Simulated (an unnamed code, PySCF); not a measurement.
Zero-point energy: HF/3-21G against CCSD(T) for 8 period-3 main-group species (kcal/mol; each level at its own relaxed geometries; PySCF for HF/3-21G; the unnamed code for the rest; where no basis is named, def2-TZVP; correlated levels with the program's default frozen cores; DFT functionals carry a dispersion term only where D3 is named; B3LYP without a tag has the VWN-RPA local term).

| species | quantity | HF/3-21G |
|---|---|---|
| BH2Cl, singlet | harmonic zero-point energy | 13.98 |
| [Al(Me)H]+, singlet | harmonic zero-point energy | 28.31 |
| hydrogen sulfide, singlet | harmonic zero-point energy | 9.45 |
| [AlH2]+, singlet | harmonic zero-point energy | 8.06 |
| [SH2F]+, singlet | harmonic zero-point energy | 13.47 |
| [AlHF]+, singlet | harmonic zero-point energy | 5.58 |
| diphosphane, singlet | harmonic zero-point energy | 22.84 |
| SiH4, singlet | harmonic zero-point energy | 20.24 |

**Question.** In which direction, and by how much, should these HF/3-21G values differ from CCSD(T)?

**Answer.** Over these rows HF/3-21G lies above CCSD(T) in 7 and below it in 1. Mean signed difference +0.57 kcal/mol (median +0.50), mean absolute 0.60 kcal/mol. Range: -0.09 (hydrogen sulfide, singlet) to +2.25 ([Al(Me)H]+, singlet); the mean absolute value is 4.1 % of the mean CCSD(T) value. Mean absolute difference of the other levels: B3LYP/6-31G* 0.08, MP2 0.26. Closest to frozen-core CCSD(T)/def2-TZVP on these rows: B3LYP/6-31G* (levels within 20 % of the best count alike); MP2 shares the basis and frozen core of the reference.

```json
[
 {"species": "BH2Cl, singlet", "quantity": "harmonic zero-point energy", "HF/3-21G": "13.98", "B3LYP/6-31G*": "13.42", "MP2": "13.54", "CCSD(T)": "13.36", "HF/3-21G − CCSD(T)": "+0.62"},
 {"species": "[Al(Me)H]+, singlet", "quantity": "harmonic zero-point energy", "HF/3-21G": "28.31", "B3LYP/6-31G*": "26.32", "MP2": "26.38", "CCSD(T)": "26.06", "HF/3-21G − CCSD(T)": "+2.25"},
 {"species": "hydrogen sulfide, singlet", "quantity": "harmonic zero-point energy", "HF/3-21G": "9.45", "B3LYP/6-31G*": "9.50", "MP2": "9.74", "CCSD(T)": "9.54", "HF/3-21G − CCSD(T)": "-0.09"},
 {"species": "[AlH2]+, singlet", "quantity": "harmonic zero-point energy", "HF/3-21G": "8.06", "B3LYP/6-31G*": "7.50", "MP2": "7.65", "CCSD(T)": "7.42", "HF/3-21G − CCSD(T)": "+0.64"},
 {"species": "[SH2F]+, singlet", "quantity": "harmonic zero-point energy", "HF/3-21G": "13.47", "B3LYP/6-31G*": "13.38", "MP2": "13.67", "CCSD(T)": "13.43", "HF/3-21G − CCSD(T)": "+0.04"},
 {"species": "[AlHF]+, singlet", "quantity": "harmonic zero-point energy", "HF/3-21G": "5.58", "B3LYP/6-31G*": "5.47", "MP2": "5.56", "CCSD(T)": "5.46", "HF/3-21G − CCSD(T)": "+0.12"},
 {"species": "diphosphane, singlet", "quantity": "harmonic zero-point energy", "HF/3-21G": "22.84", "B3LYP/6-31G*": "22.28", "MP2": "22.77", "CCSD(T)": "22.31", "HF/3-21G − CCSD(T)": "+0.54"},
 {"species": "SiH4, singlet", "quantity": "harmonic zero-point energy", "HF/3-21G": "20.24", "B3LYP/6-31G*": "19.66", "MP2": "20.13", "CCSD(T)": "19.77", "HF/3-21G − CCSD(T)": "+0.46"}
]
```

CCSD(T) is a level with limits of its own, so these are differences from it and not errors. How the rows were picked: each rests on the lowest structure that CCSD(T) found for a species, here main-group singlets alone, and only if it has the bonds drawn (isomer and cluster sets apart). 11 such values of this class stand on points that pass the checks (modes over 15 cm⁻¹, clear bonding, no singlet with degenerate open orbitals and, where defined, T1 under 0.022 for singlets or 0.03 for open shells and <S²> within 0.1 of the pure value); d metals and atoms beyond krypton are not taken. For 8 of them HF/3-21G reaches like points (same bonds, angles within 12°, torsions within 30°, angle sums at three-coordinate atoms within 8°) that pass too; the other 3 are left out, so the spread may be understated. All of them are shown. Differences are taken before rounding.
